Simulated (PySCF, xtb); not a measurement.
One start, two levels: [CH3O]+ (intended: SMILES C=[OH+]), every atom displaced at random, sigma 0.20 A.

```xyz
5

C     -0.1825    -0.2764     0.1206
O      0.8102     0.3979    -0.6278
H      0.5769    -1.1208     0.6344
H     -0.9816    -0.3215     0.6801
H     -0.2230     1.3208    -0.8074
```
Charge +1, spin multiplicity 1.

With GFN2-xTB in xtb the first stationary point (minimum) lies 93.8 kcal/mol below the start; the intended bonds are there; point group Cs.

Question: What does PBE0-D3(BJ)/def2-SVP, restricted, density fitting in PySCF give from the same start?

Answer: The same connectivity: the first stationary point (minimum) lies 115.0 kcal/mol below the start; the intended bonds are there; point group Cs.
Bond lengths (Å): C1–O2 1.240, C1–H3 1.102, C1–H4 1.104, O2–H5 0.985; angles (°): O2–C1–H3 116.1, O2–C1–H4 122.0, H3–C1–H4 121.9, C1–O2–H5 116.5.  Bonds are judged by distance (1.2 times the sum of covalent radii, 1.32 for bridging hydrogen, 1.5 where pieces are held stiffly; atoms across a flat four-ring of two O, N, S or halogen bridges, and doubly bridged s-block atoms, are not joined).
